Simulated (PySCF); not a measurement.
# wB97X/aug-cc-pVTZ run of Li2 (lithium dimer)

Aim: the vertical ionisation energy of Li2 (lithium dimer) at wB97X/aug-cc-pVTZ, from 2 runs. Input form: a Python script.

The results are computed with PySCF 2.14.0.

3 further runs of the same task are left out: 3 set aside as unsound or not needed.

**1. The structure to begin with**

Li2 has 2 atoms, charge 0, and is taken as a singlet. SMILES: `[Li][Li]`. The bond length is the measured one.

Bond lengths: Li1–Li2 2.673 Å.

**2. A single-point energy at wB97X/aug-cc-pVTZ**

Input file calc.py:

```python
from pyscf import gto, dft

molecule = gto.M(
    atom='Li 0.000000 0.000000 0.000000; Li 0.000000 0.000000 2.672900',
    max_memory=1860,
    basis='aug-cc-pvtz',
    verbose=3,
)

myscf = dft.RKS(molecule)
myscf.xc = 'wb97x'
myscf.grids.level = 5
myscf.conv_tol = 1e-10
myscf.kernel()
if not myscf.converged:
    myscf = myscf.newton().run(myscf.mo_coeff, myscf.mo_occ)

energy = myscf.e_tot
print('Final energy', energy)
```

Command:

```
$ OMP_NUM_THREADS=1 python calc.py
```

Standard output:

```text
converged SCF energy = -14.9971624330699
Final energy -14.997162433069871
```

Run time: 7.5 s. Hardware: 1 thread of Arm Neoverse V1, shared host; peak memory 0.42 GiB.

**3. The doublet cation**

Input file job.py:

```python
from pyscf import gto, dft

system = gto.M(
    atom='''
Li       0.000000       0.000000       0.000000
Li       0.000000       0.000000       2.672900
''',
    basis='aug-cc-pvtz',
    max_memory=1860,
    charge=1,
    verbose=3,
    spin=1,
)

mf = dft.UKS(system)
mf.xc = 'wb97x'
mf.grids.level = 5
mf.conv_tol = 1e-10
mf.kernel()
if not mf.converged:
    mf = mf.newton().run(mf.mo_coeff, mf.mo_occ)

etot = mf.e_tot
print('E = %.10f Eh' % etot)
```

Command:

```
$ OMP_NUM_THREADS=1 python job.py
```

Standard output:

```text
converged SCF energy = -14.8083769878766  <S^2> = 0.75003492  2S+1 = 2.0000349
E = -14.8083769879 Eh
```

It took 12 s on 1 thread of Arm Neoverse V1, shared host; peak memory 0.43 GiB.

**4. Results**

At wB97X/aug-cc-pVTZ:

```
                                          quantity         value
                         singlet Li2: total energy  -14.99716 Eh
                        singlet Li2: dipole moment        0.00 D
                          singlet Li2: HOMO energy      -5.30 eV
                          singlet Li2: LUMO energy      -0.02 eV
                        singlet Li2: HOMO–LUMO gap       5.28 eV
                      doublet cation: total energy  -14.80838 Eh
doublet cation: HOMO energy (highest over α and β)     -11.55 eV
 doublet cation: LUMO energy (lowest over α and β)      -3.51 eV
                              doublet cation: ⟨S²⟩         0.750
vertical ionisation energy (to the doublet cation)      5.137 eV
```

**Reading.** The vertical ionisation energy comes to 5.14 eV (118 kcal/mol). −ε(HOMO) before ionisation, 5.30 eV, is 0.16 eV above this ionisation energy.
